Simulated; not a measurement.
in.yaml

```yaml
crystal:
  periodic: [false, false, false]
  atoms:
    - {symbol: Zr, position_ang: [0.000000, 0.000000, -0.958750]}
    - {symbol: Cl, position_ang: [0.000000, 1.281127, 1.233478]}
    - {symbol: Cl, position_ang: [0.000000, -1.281127, 1.233478]}
basis:
  gaussian: {orbitals: def2-SVP}
magnetization: {spin_polarized: true, initial_magnetization: 2}
hamiltonian: {xc: {name: r2SCAN}}
```

```sh
$ dft run in.yaml --threads 1 --pin off --events-out ev --progress --plain --max-ram 4096MiB --backend cpu
```

Question: Roughly how long does this take on 1 thread of AMD EPYC 7R13, shared host, and how much host memory?

Answer: 72 s wall and 0.23 GiB.

```
668 factors; their error is unknown
mean field evaluation 1: about -26314.2307 eV, gradient 1.7e1 eV
mean field evaluation 2: about -26201.3318 eV, gradient 1.4e2 eV
mean field evaluation 4: about -26316.0672 eV, gradient 3.2e0 eV
mean field evaluation 8: about -26316.1374 eV, gradient 8.1e-2 eV
mean field evaluation 16: about -26316.1042 eV, gradient 2.3e-3 eV
mean field evaluation 32: about -26316.1806 eV, gradient 3.2e-1 eV
mean field evaluation 64: about -26316.1040 eV, gradient 2.1e0 eV
mean field evaluation 96: about -26316.0291 eV, gradient 8.4e-1 eV
mean field evaluation 128: about -26315.5229 eV, gradient 3.6e0 eV
mean field evaluation 160: about -26314.3472 eV, gradient 3.9e0 eV
mean field evaluation 192: about -26314.8069 eV, gradient 9.8e-1 eV
mean field -26316.19351290 eV, -967.1022738426 hartree, gradient 1.9e-6 eV, S^2 2.021291; 13 other end points of the search recorded, 0 dependent functions left out
reference -26316.19355446 eV, -967.1022753697 hartree; 24, 22 occupied and 43, 45 virtual orbitals, 668 factors
Total energy: -26316.19355446 eV, -967.1022753697 hartree
```
